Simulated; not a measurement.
Reaction: C2H6O (SMILES CCO) → C2H5O (SMILES C[CH]O, doublet) + H (doublet) (the C-H bond breaks)
Each species at its own B3LYP-D3(BJ)/def2-TZVP minimum, one conformer.

Property: bond dissociation energy (0 K, harmonic B3LYP-D3(BJ) zero-point energies), in kcal/mol. Radicals and triplets start from unrestricted determinants; spin-orbit coupling is neglected. CBS(X,Y): correlation extrapolated as X^-3, Hartree-Fock from the larger set. A bracket is a step between two methods taken in the basis named. Functionals run without relativity, which enters their misses. Double hybrids freeze cores in their MP2 part. '+ core + X2C': CCSD(T) terms for core correlation (cc-pwCVTZ) and scalar relativity (cc-pVTZ-DK). Where a partner has so few electrons that a lower coupled-cluster level is exact, that level stands in.

CCSD(T)/CBS(cc-pVTZ,cc-pVQZ) + [CCSDT(Q) - CCSD(T)]/cc-pVDZ + core + X2C gives 93.6 kcal/mol.

### Question
What does PBE/def2-TZVPD give here, and how do the other levels compare?

### Answer
PBE gives 86.9 kcal/mol, 6.7 kcal/mol below it. Differences of the others: PBE0/def2-TZVPD -5.8; wB97M-V/def2-TZVPD -1.6; B2PLYP/def2-TZVPD -3.6; CCSD(T)/CBS(cc-pVTZ,cc-pVQZ) + core + X2C 0.1 kcal/mol. Nearer than PBE: PBE0/def2-TZVPD, wB97M-V/def2-TZVPD, B2PLYP/def2-TZVPD, CCSD(T)/CBS(cc-pVTZ,cc-pVQZ) + core + X2C.
